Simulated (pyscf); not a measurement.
Four-centre exchange: H₃C–Al(OH)–OH + H₂O → CH₄ + HO–Al(OH)–OH

Gas phase, singlet surface, charge 0. Bonds broken: C1–Al2, O10–H11. Bonds formed: C1–H11, Al2–O10. Optimised with ωB97X-D3(BJ)/def2-SVP in PySCF.

Transition state (Å):

```xyz
12

C      1.5713     0.8752     1.0743
Al    -0.1897    -0.0556     0.3864
O      0.0621    -1.6398    -0.2241
O     -1.1029     1.1349    -0.4382
H      2.4215     0.2278     0.8093
H      1.8577     1.4605     1.9641
H      1.4430     1.6418     0.2866
H      0.0820    -1.8728    -1.1536
H     -1.9818     1.0011    -0.7964
O     -0.4925    -0.2379     2.2127
H      0.5873     0.2747     1.9741
H     -0.4295    -1.1272     2.5864
```

One imaginary mode, 1341i cm⁻¹; descent along it reached the two sides named, in the forms told below.

```json
[
 {"bond": "C1–Al2", "change": "breaks", "reactant side (Å)": "1.954", "saddle": "2.107", "product side": "2.8"},
 {"bond": "O10–H11", "change": "breaks", "reactant side (Å)": "0.967", "saddle": "1.219", "product side": "2.525"},
 {"bond": "C1–H11", "change": "forms", "reactant side (Å)": "3.0", "saddle": "1.462", "product side": "1.102"},
 {"bond": "Al2–O10", "change": "forms", "reactant side (Å)": "2.017", "saddle": "1.860", "product side": "1.706"}
]
```

Electronic energies relative to the separated reactants (kcal/mol):

```json
[
 {"level": "ωB97X-D3(BJ)/def2-TZVP", "barrier": "-0.9", "reaction energy": "-32.9", "reverse barrier": "32.0"},
 {"level": "PBE/def2-TZVP", "barrier": "-3.0", "reaction energy": "-31.8", "reverse barrier": "28.8"},
 {"level": "r²SCAN/def2-TZVP", "barrier": "-4.9", "reaction energy": "-34.5", "reverse barrier": "29.7"},
 {"level": "B3LYP-D3(BJ)/def2-TZVP", "barrier": "-0.2", "reaction energy": "-34.2", "reverse barrier": "33.9"},
 {"level": "PBE0-D3(BJ)/def2-TZVP", "barrier": "-2.7", "reaction energy": "-32.0", "reverse barrier": "29.3"},
 {"level": "M06-2X/def2-TZVP", "barrier": "-2.2", "reaction energy": "-34.3", "reverse barrier": "32.1"},
 {"level": "ωB97M-D3(BJ)/def2-TZVP", "barrier": "-0.1", "reaction energy": "-33.3", "reverse barrier": "33.2"},
 {"level": "HF/def2-TZVP", "barrier": "14.1", "reaction energy": "-37.6", "reverse barrier": "51.7"}
]
```

With ωB97M-D3(BJ)/def2-TZVP energies and thermal terms (ideal gas, 1 atm, RRHO with modes under 100 cm⁻¹ raised to 100, one conformer, R ln 2 for rigid chiral ones), in kcal/mol:

| T (K) | ΔH‡ | ΔG‡ | ΔH | ΔG |
|---|---|---|---|---|
| 298 | -1.6 | 9.5 | -32.9 | -30.9 |
| 600 | -1.4 | 20.7 | -33.3 | -28.7 |
| 900 | -0.8 | 31.6 | -33.5 | -26.4 |
| 1200 | 0.0 | 42.3 | -33.6 | -24.0 |

On the reactant side the descent ends in an adduct with a Al–O contact, 20.9 kcal/mol under the separated species and 20.1 kcal/mol under the saddle at ωB97X-D3(BJ)/def2-TZVP. At every level listed but HF the saddle lies under the separated reactants (by only 0.1 to 0.2 kcal/mol at ωB97M-D3(BJ) and B3LYP-D3(BJ)), which points to a path from their complex (located at ωB97X-D3(BJ) alone). What is counted as formed (Al–O) is already present as a longer contact in the reactant adduct; forming that adduct is a step of its own. At the saddle there is also a short Al–H contact that neither side keeps. One saddle was located; it need not be the lowest between these sides.
